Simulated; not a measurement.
HgS (P3₁21, No. 152), treated with PBE (PAW).

Numerical settings: plane-wave cutoff 500 eV, 12×12×4 k mesh (along the axes of the cell as run), gaussian smearing 0.02 eV, scalar-relativistic PAW data made under PBE.

Cell (relaxed at this level):

```
CELL_PARAMETERS angstrom
      2.22787    -3.85878     0.00000
      2.22787     3.85878     0.00000
      0.00000     0.00000     9.74215
ATOMIC_POSITIONS crystal
  Hg 0.76729 0.00000 0.33333
  Hg 0.00000 0.76729 0.66667
  Hg 0.23271 0.23271 0.00000
  S  0.44875 0.00000 0.83333
  S  0.00000 0.44875 0.16667
  S  0.55125 0.55125 0.50000
```

### Question
What does this level give for the band gap?

### Answer

- band gap = 1.82 eV (on the SCF k mesh)

Note: the volume lies 19 % above that of the published cell.

Spin–orbit coupling is not included.

Computed values are for the static lattice.

Computing time: about 4 core-minutes (a rough figure).

The program is a code for electronic structure.
